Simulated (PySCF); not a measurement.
One molecule, many functionals

Species: maleimide, C4H3NO2.
Atom-mapped SMILES: `[O:1]=[C:2]1[CH:3]=[CH:4][C:5](=[O:6])[NH:7]1` (hydrogens: H8 on C3; H9 on C4; H10 on N7)

Linear-response calculations in the def2-SVPD basis (PySCF; singlets by full response, triplets Tamm–Dancoff, core orbitals frozen in the response; HF means time-dependent Hartree–Fock). 'Strongest' is the level of largest summed f among the singlets computed (10 roots, of which the last may lack a degenerate partner); it can jump between rows when another state enters that window. S1 is the lowest singlet of each run and needn't be the same state throughout; f(S1) is that of one state. Isolated species at its PBE0-D3(BJ)/def2-SVP geometry, gas phase.

```json
{"functional": "LDA", "kind": "LDA", "S1 (eV)": "2.80", "f(S1)": "0.000", "strongest (eV)": "5.39", "T1 (eV)": "2.49", "HOMO (eV)": "-6.74", "gap (eV)": "2.63", "ionisation energy, ΔSCF (eV)": "10.02"}
{"functional": "PBE", "kind": "GGA", "S1 (eV)": "2.86", "f(S1)": "0.000", "strongest (eV)": "5.39", "T1 (eV)": "2.50", "HOMO (eV)": "-6.55", "gap (eV)": "2.71", "ionisation energy, ΔSCF (eV)": "9.77"}
{"functional": "B3LYP", "kind": "global hybrid, 20% exact exchange", "S1 (eV)": "3.45", "f(S1)": "0.000", "strongest (eV)": "5.76", "T1 (eV)": "3.06", "HOMO (eV)": "-7.96", "gap (eV)": "4.81", "ionisation energy, ΔSCF (eV)": "10.31"}
{"functional": "PBE0", "kind": "global hybrid, 25% exact exchange", "S1 (eV)": "3.54", "f(S1)": "0.000", "strongest (eV)": "5.89", "T1 (eV)": "3.12", "HOMO (eV)": "-8.22", "gap (eV)": "5.27", "ionisation energy, ΔSCF (eV)": "10.35"}
{"functional": "BHandHLYP", "kind": "global hybrid, 50% exact exchange", "S1 (eV)": "4.17", "f(S1)": "0.000", "strongest (eV)": "6.29", "T1 (eV)": "3.41", "HOMO (eV)": "-9.84", "gap (eV)": "7.96", "ionisation energy, ΔSCF (eV)": "10.81"}
{"functional": "CAM-B3LYP", "kind": "range-separated hybrid", "S1 (eV)": "3.86", "f(S1)": "0.000", "strongest (eV)": "6.09", "T1 (eV)": "3.44", "HOMO (eV)": "-9.69", "gap (eV)": "7.87", "ionisation energy, ΔSCF (eV)": "10.73"}
{"functional": "wB97X-D", "kind": "range-separated hybrid", "S1 (eV)": "3.83", "f(S1)": "0.000", "strongest (eV)": "6.07", "T1 (eV)": "3.44", "HOMO (eV)": "-10.14", "gap (eV)": "8.97", "ionisation energy, ΔSCF (eV)": "10.66"}
{"functional": "LC-wPBE", "kind": "range-separated hybrid", "S1 (eV)": "4.08", "f(S1)": "0.000", "strongest (eV)": "6.39", "T1 (eV)": "3.40", "HOMO (eV)": "-10.98", "gap (eV)": "10.29", "ionisation energy, ΔSCF (eV)": "11.04"}
{"functional": "HF", "kind": "Hartree–Fock", "S1 (eV)": "5.12", "f(S1)": "0.000", "strongest (eV)": "7.11", "T1 (eV)": "3.05", "HOMO (eV)": "-11.73", "gap (eV)": "12.61", "ionisation energy, ΔSCF (eV)": "not settled"}
```

S1 runs from 2.80 eV (LDA) to 5.12 eV (HF), a spread of 2.31 eV, while the orbital gap spreads over 10.0 eV. Along PBE (0%), B3LYP (20%), PBE0 (25%), BHandHLYP (50%), HF (100%) S1 rises with the share of exact exchange. −ε(HOMO) comes closest to its own ΔSCF ionisation energy with LC-wPBE (-0.06 eV) and misses most with LDA (-3.28 eV). The lowest singlet of a reference set is 1B1(n→π*) at 3.80 eV (computed, theoretical best estimate (aug-cc-pVTZ, frozen core, CC3 geometry), gas; Veril, Scemama, Caffarel, Lipparini, Boggio-Pasqua, Jacquemin, Loos, WIREs Comput. Mol. Sci. 2021, 11, e1517 (QUESTDB)). The lowest computed singlet differs from it by wB97X-D +0.03, CAM-B3LYP +0.06, PBE0 -0.26, LC-wPBE +0.28, B3LYP -0.35, BHandHLYP +0.37, PBE -0.94, LDA -1.00, HF +1.32 eV; geometry and basis of the reference needn't be the same. The lowest triplet of a reference set is 3B1(n→π*) at 3.57 eV (computed, theoretical best estimate (aug-cc-pVTZ, frozen core, CC3 geometry), gas; Veril, Scemama, Caffarel, Lipparini, Boggio-Pasqua, Jacquemin, Loos, WIREs Comput. Mol. Sci. 2021, 11, e1517 (QUESTDB)). The lowest computed triplet differs from it by CAM-B3LYP -0.13, wB97X-D -0.13, BHandHLYP -0.16, LC-wPBE -0.17, PBE0 -0.45, B3LYP -0.51, HF -0.52, PBE -1.07, LDA -1.08 eV; geometry and basis of the reference needn't be the same. 'Not settled' means that the ion's SCF failed to converge or may have ended in another state than the lowest.

Run times: 9 timed runs behind this (inputs of 10 atoms) took 30 s to 5 min of wall time each (median 3.4 min), on one thread (processor not recorded). Among them: TDDFT HF/def2-SVPD, 30 s; TDDFT LDA/def2-SVPD, 2 min; TDDFT PBE0/def2-SVPD, 3 min; TDDFT wB97X-D/def2-SVPD, 3.4 min; TDDFT PBE/def2-SVPD, 3.6 min; TDDFT LC-wPBE/def2-SVPD, 5 min. Each time covers all that its run computed.
